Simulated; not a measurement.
**Relative stability**

The two ends of one reaction step of CH$_{2}$ClF$_{2}$, doublet (PBE0-D4/def2-TZVP).

A:

```csv
atom,x (Å),y (Å),z (Å)
Cl1,-1.2222,2.0296,-0.9109
C2,0.8683,-0.7302,0.4462
F3,-0.0167,-1.0702,-0.4846
F4,0.6192,-1.3497,1.5821
H5,-1.2700,0.7758,-1.1703
H6,1.0214,0.3450,0.5374
```

B:

```
6
angstrom
Cl -0.4586 0.6076 -0.2784
C 0.4604 -0.7759 0.3127
F 1.5367 -0.9625 -0.4537
F 0.8710 -0.5439 1.5610
H -2.2348 3.3370 -1.4286
H -0.1746 -1.6621 0.2870
```

Program: an electronic-structure code. Basis: def2-TZVPP. Cores are frozen in the correlated methods; orbitals are unrestricted. B3LYP uses VWN-RPA correlation.

Which structure is lower at CCSD(T), and by how much? (To be estimated.)

The calculation gives: A, by 88.2 kJ/mol (electronic energy, against the other). By their contacts, A is a complex of CHF₂ ([F][CH][F]) + HCl and B is a complex of CHClF₂ ([F][CH]([F])[Cl]) + H.

All methods give the same order:

| method | E(B) − E(A) (kJ/mol) |
| --- | --- |
| SPW92 | 67.9 |
| PBE-D4 | 78.0 |
| BLYP-D4 | 96.7 |
| r2SCAN-D4 | 92.1 |
| B97M-V | 83.6 |
| PBE0-D4 | 81.7 |
| B3LYP-D4 | 98.9 |
| r2SCAN0-D4 | 96.3 |
| BHLYP-D4 | 101.9 |
| CAM-B3LYP-D4 | 97.0 |
| wB97X-V | 83.6 |
| wB97M-V | 81.8 |
| B2PLYP | 92.5 |
| PBE-QIDH | 79.3 |
| RPA on PBE | 91.2 |
| HF | 98.0 |
| MP2 | 68.9 |
| CCSD | 95.1 |
| CCSD(T) | 88.2 |

The T1 diagnostic stays at or below 0.014. ⟨S²⟩ of the unrestricted Hartree–Fock references: 0.75 to 0.76 (a pure state has 0.75).

Labels in which every atom is bracketed show which atoms are joined, not bond orders.

For scale, one of the runs: CCSD(T)/def2-TZVPP, 163 basis functions, launched by `dft run in.yaml --threads 4 --pin off --events-out ev --progress --plain --max-ram 9574MiB`. The run took 57 s on 4 CPU threads of a Oxide Virtual Turin-like (shared host), with 3.5 GiB of host memory at its peak.
